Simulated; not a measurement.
# Step by step: cohesive energy of Yb (fcc, Fm-3m) (energy to part it into free atoms)

This concerns the cohesive energy of Yb (fcc, Fm-3m) (energy to part it into free atoms). Reaction: Yb (fcc) → Yb (atom). The value is per atom of the solid.

The program with PAW potentials; structures come from PBE relaxations, nuclei static, no net charge. The program runs with its PAW set soft_1. Other levels take these structures. The lattices are those relaxed with PBE, so at other levels the solids can be strained, which adds to the spread. A dispersion term (D3(BJ), or D4 for r2SCAN) was computed beside these levels and is taken off wherever the name lacks it. Space groups of crystals are read within 0.01 Å. The runs are scalar-relativistic, without spin-orbit coupling. Runs with 4f elements can settle in higher electronic states, so these values are less sure.

Total energies of the cells in eV, at zero smearing width. They compare only within one column; the weights balance every element.

```
cell       atoms  weight           PBE          RPBE
---------  -----  ------  ------------  ------------
Yb (fcc)       1      −1  -13795.34579  -13807.52936
Yb (atom)      1      +1  -13793.64794  -13806.12253
```

PBE: − (-13795.34579) + (-13793.64794) = 1.698 eV; dividing by the one atom gives 1.70 eV/atom.

RPBE: − (-13807.52936) + (-13806.12253) = 1.407 eV; dividing by the one atom gives 1.41 eV/atom.
